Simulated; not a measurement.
Calculated with an electronic-structure code (gas phase, PBE0-D4/def2-TZVP geometries, no zero-point term in ΔE). CCSD(T)/CBS is the MP2 limit (def2-TZVPP, def2-QZVPP) plus CCSD(T) − MP2 in def2-TZVPP, frozen cores. This one scheme is used for every species. Double bonds are as drawn, so ΔE can hold a change between cis and trans. Functionals use def2-TZVPP. Each species was taken in one conformer, which may not be the lowest.

Consider the substitution at a C–C bond: `N/C=N\CC=O` + NH₃ → `NC=O` + `C/N=C\N`.

```csv
level,ΔE (kJ/mol)
B2PLYP,-46.8
r2SCAN,-50.5
HF/def2-TZVPP,-51.4
HF/CBS(def2),-51.4
```

(1) What does CCSD(T)/CBS give? (Estimate.)

Largest T1 diagnostic among the species: 0.016.

Answers

(1) The calculation gave: -33.2 kJ/mol. The listed levels differ from it by -13.6, -17.3, -18.2, -18.2 kJ/mol.

The D4 term adds +7.2 kJ/mol with B3LYP and +4.1 kJ/mol with PBE0; it sums over pairs of atoms, weighted by their polarisabilities, and B3LYP, whose exchange is more repulsive, gets the larger term. In def2-TZVPP, CCSD(T) changes the Hartree–Fock value by +17.5 kJ/mol (the triples alone add +2.4 kJ/mol) and MP2 changes it by +14.7 kJ/mol.

B3LYP here is the variant with VWN-RPA as its local correlation; programs differ in this.

CCSD(T)/CBS has its own doubt, a few kJ/mol and more with outer-core shells, so smaller differences from it don't rank the levels.

Wall-clock times of runs on species here (4 to 12 atoms): PBE0-D4/def2-TZVPP single point (4 runs), 0.3 to 3.1 s each; MP2/def2-QZVPP single point (2 runs), 19 to 28 s each. They ran on 2 to 4 threads of various AMD EPYC, Arm Neoverse and Intel Xeon processors. The hosts were shared with other jobs. The program was a development build.
